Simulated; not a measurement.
# CsCl-type TlCl

Computed with PBEsol+SOC (PAW).

Settings: plane-wave cutoff 520 eV, 10×10×10 k mesh, Fermi–Dirac smearing 0.01 eV, PAW data made under PBE.

Cell (relaxed at this level):

```cif
data_ClTl
_chemical_formula_sum 'Tl1 Cl1'
_space_group_name_H-M_alt 'Pm-3m'
_space_group_IT_number 221
_space_group_name_Hall '-P 4 2 3'
_cell_length_a 3.75993
_cell_length_b 3.75993
_cell_length_c 3.75993
_cell_angle_alpha 90.000
_cell_angle_beta 90.000
_cell_angle_gamma 90.000
loop_
_atom_site_label
_atom_site_type_symbol
_atom_site_symmetry_multiplicity
_atom_site_Wyckoff_symbol
_atom_site_fract_x
_atom_site_fract_y
_atom_site_fract_z
_atom_site_occupancy
Tl1 Tl 1 a 0.00000 0.00000 0.00000 1
Cl1 Cl 1 b 0.50000 0.50000 0.50000 1
```

- bulk modulus B0 = 30.6 GPa
- band gap = 1.22 eV (indirect)
- smallest direct gap on the k points sampled = 1.60 eV
- direct gap at Γ = 8.16 eV
- pressure derivative B′ of the bulk modulus = 5.2

The computed numbers hold no vibrational or temperature effects.

The result took around 2.0 core-minutes (rough).
